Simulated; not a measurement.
Input file:

```yaml
crystal:
  periodic: [false, false, false]
  atoms:
    - {symbol: Ge, position_ang: [0.000000, 0.000000, 1.762900]}
    - {symbol: C, position_ang: [0.000000, 0.000000, -0.094700]}
    - {symbol: P, position_ang: [0.000000, 0.000000, -1.668200]}
basis:
  gaussian: {orbitals: cc-pVDZ}
magnetization: {spin_polarized: true, initial_magnetization: 1}
hamiltonian: {xc: {name: r2SCAN}}
correlation: {method: bccd_t, electrons: outside_noble_gas}
```

```sh
$ dft run in.yaml --threads 1 --pin off --events-out ev --progress --plain --max-ram 2393MiB
```

Output:

```
654 factors; integrals over basis functions are off by at most 1.2e-3 eV
mean field evaluation 1: about -66829.0352 eV, gradient 4.3e1 eV
mean field evaluation 2: about -66829.0354 eV, gradient 4.3e1 eV
mean field evaluation 4: about -66838.2378 eV, gradient 9.0e0 eV
mean field evaluation 8: about -66838.8620 eV, gradient 1.9e-1 eV
mean field evaluation 16: about -66838.8657 eV, gradient 2.2e-3 eV
mean field evaluation 32: about -66838.8657 eV, gradient 2.6e-6 eV
mean field evaluation 64: about -66836.1685 eV, gradient 1.3e0 eV
mean field -66838.86574863 eV, -2456.2830112518 hartree, gradient 3.1e-6 eV, S^2 0.771398; 3 other end points of the search recorded, 0 dependent functions left out
20 core orbitals not correlated: weight in the atoms' cores, before any rotation towards them, 0.999 or more for the frozen orbitals, at most 0.001 for the correlated occupied ones
reference -66772.40550471 eV, -2453.8406423360 hartree; 7, 6 occupied and 32, 33 virtual orbitals, 654 factors
second order -8.56899722 eV of doubles, -0.33674734 eV of singles
cycle   1  -8.55036148 eV  change    3.5e-1 eV  update   1.2e-1
cycle   2  -8.94730422 eV  change   -4.0e-1 eV  update   4.3e-2
cycle   3  -9.04532989 eV  change   -9.8e-2 eV  update   2.0e-2
cycle   4  -9.06246573 eV  change   -1.7e-2 eV  update   1.1e-2
cycle   5  -9.06551398 eV  change   -3.0e-3 eV  update   6.2e-3
cycle   6  -9.06366926 eV  change    1.8e-3 eV  update   3.0e-3
cycle   7  -9.06260089 eV  change    1.1e-3 eV  update   1.6e-3
cycle   8  -9.06283335 eV  change   -2.3e-4 eV  update   8.4e-4
cycle   9  -9.06259314 eV  change    2.4e-4 eV  update   5.0e-4
cycle  10  -9.06233149 eV  change    2.6e-4 eV  update   2.9e-4
cycle  11  -9.06241133 eV  change   -8.0e-5 eV  update   1.5e-4
cycle  12  -9.06234330 eV  change    6.8e-5 eV  update   6.2e-5
cycle  13  -9.06240737 eV  change   -6.4e-5 eV  update   3.3e-5
cycle  14  -9.06240805 eV  change   -6.8e-7 eV  update   2.0e-5
cycle  15  -9.06240588 eV  change    2.2e-6 eV  update   1.3e-5
perturbative correction -0.52046946 eV, -0.0191269000 hartree
Total energy: -66781.98838005 eV, -2454.1928065094 hartree
```

Ran on 1 thread of Arm Neoverse V1, shared host: 16 s wall, 0.16 GiB peak host memory.
